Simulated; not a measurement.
An input meant for [SiH5]- (SiH₅⁻) (charge -1, singlet; atoms displaced at random, 0.08 Å in each coordinate).

```yaml
crystal:
  periodic: [false, false, false]
  atoms:
    - {symbol: Si, position_ang: [-0.041075, -0.007660, 0.036588]}
    - {symbol: H, position_ang: [-0.150226, 0.104446, 1.575438]}
    - {symbol: H, position_ang: [0.040546, 0.067039, -1.687239]}
    - {symbol: H, position_ang: [1.422562, -0.033059, 0.034315]}
    - {symbol: H, position_ang: [-0.838494, 1.339877, 0.032895]}
    - {symbol: H, position_ang: [-0.781558, -1.464121, 0.096578]}
basis:
  gaussian: {orbitals: "6-31++G**"}
total_charge: -1
hamiltonian: {xc: {name: HF}}
correlation: {method: mp2, frozen_orbitals: {Si: 0}}
scf: {omitted_lower_state_checks: [starts]}
output: {forces: true}
```

```sh
$ dft run in.yaml --threads 4 --pin off --events-out ev --progress --plain --max-ram 3916MiB
```

Question: Predict how the program answers.

Answer: The program refused the input. Frozen orbitals are typed for one element alone, and the program wants a count for each (the count typed has to fit that element's core, too).
```
Functional definition: HF
Error: "frozen_orbitals" has no count for H
```

Run time: the run behind this (6 atoms in its input) lasted 0.05 s of wall time on 4 threads of Arm Neoverse V2. The host was shared, and the program was a development build.
